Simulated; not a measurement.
Input file:

```yaml
crystal:
  periodic: [false, false, false]
  atoms:
    - {symbol: Si, position_ang: [0.000000, 0.000000, 0.000000]}
    - {symbol: C, position_ang: [0.000000, 0.000000, 1.709998]}
basis:
  gaussian: {orbitals: cc-pVTZ}
magnetization: {spin_polarized: false, initial_magnetization: 2}
correlation: {method: ccsdt_q, electrons: outside_noble_gas}
```

```sh
$ dft run in.yaml --threads 1 --pin off --events-out ev --progress --plain --max-ram 2393MiB
```

The program prints:

```
745 factors; integrals over basis functions are off by at most 2.0e-7 eV
mean field evaluation 1: about -8885.9823 eV, gradient 1.5e1 eV
mean field evaluation 2: about -8886.1130 eV, gradient 1.5e1 eV
mean field evaluation 4: about -8887.4991 eV, gradient 2.7e0 eV
mean field evaluation 8: about -8887.8178 eV, gradient 1.1e0 eV
mean field evaluation 16: about -8887.8532 eV, gradient 1.1e-4 eV
mean field evaluation 32: about -8881.0231 eV, gradient 2.4e1 eV
mean field evaluation 64: about -8887.7094 eV, gradient 9.8e-4 eV
mean field evaluation 96: about -8887.2278 eV, gradient 8.8e0 eV
mean field evaluation 128: about -8887.6869 eV, gradient 8.8e-1 eV
mean field evaluation 160: about -8881.8548 eV, gradient 1.9e1 eV
...
cycle  14  -6.64381832 eV  change   -1.5e-4 eV  update   1.1e-4
cycle  15  -6.64373182 eV  change    8.7e-5 eV  update   6.4e-5
cycle  16  -6.64371540 eV  change    1.6e-5 eV  update   3.6e-5
cycle  17  -6.64371709 eV  change   -1.7e-6 eV  update   2.0e-5
cycle  18  -6.64370466 eV  change    1.2e-5 eV  update   8.6e-6
cycle  19  -6.64370662 eV  change   -2.0e-6 eV  update   5.0e-6
cycle  20  -6.64371051 eV  change   -3.9e-6 eV  update   3.2e-6
cycle  21  -6.64371255 eV  change   -2.0e-6 eV  update   2.1e-6
cycle  22  -6.64371392 eV  change   -1.4e-6 eV  update   1.3e-6
cycle  23  -6.64371413 eV  change   -2.1e-7 eV  update   7.2e-7
perturbative correction -0.03805589 eV, -0.0013985282 hartree
Total energy: -8894.53495488 eV, -326.8681306596 hartree
```

Ran on 1 thread of Arm Neoverse V2, shared host: 61 s wall, 0.64 GiB peak host memory.
